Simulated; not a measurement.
**Redistribution: C4H10 + C2H7NO → C4H10O + C2H7N**

Species: C4H10 (isobutane) `CC(C)C`, singlet; C2H7NO (ethanolamine) `NCCO`, singlet; C4H10O (tert-butanol) `CC(C)(C)O`, singlet; C2H7N (ethanamine) `CCN`, singlet. The partners trade H for OH; both sit on C, so the bond types are kept.

Shapes, held fixed at every level: PBE0-D4/def2-TZVP. Flexible molecules stand in one conformer, not always the lowest. Programs: an electronic-structure code. Electronic energies: no zero-point or thermal term.

```
                level                    kind  ΔE (kJ/mol)  less CCSD(T)/CBS estimate
          HF/def2-SVP            Hartree–Fock        -13.6                       +8.2
        HF/def2-TZVPP            Hartree–Fock        -14.7                       +7.1
   PBE0-D4/def2-TZVPP           global hybrid        -19.0                       +2.8
r2SCAN0-D4/def2-TZVPP           global hybrid        -21.5                       +0.3
   wB97M-V/def2-TZVPP  range-separated hybrid        -21.3                       +0.5
   wB97X-V/def2-TZVPP  range-separated hybrid        -20.4                       +1.4
        CCSD/def2-SVP   coupled cluster or CI        -19.7                       +2.1
 CCSD(T)/CBS estimate   coupled cluster or CI        -21.8                        0.0
```

The highest level, CCSD(T)/CBS estimate, gives ΔE = -21.8 kJ/mol; the levels span -21.8 to -13.6. The column of differences is taken from that level and isn't an error. No measured value is set beside it here. The CBS estimate extrapolates MP2 from def2-TZVPP and def2-QZVPP and adds CCSD(T) − MP2 in the triple-zeta set, cores frozen.

Time and hardware: 27 of the runs behind this (inputs of 10 to 15 atoms) took 1.2 s to 17 min of wall time each (median 8 s), on 2 to 4 threads of Arm Neoverse V1 or Intel Xeon 6975P-C (where recorded), plus one NVIDIA H100 GPU for one of the runs. Some hosts and some GPUs were shared with other jobs. The program was a development build.
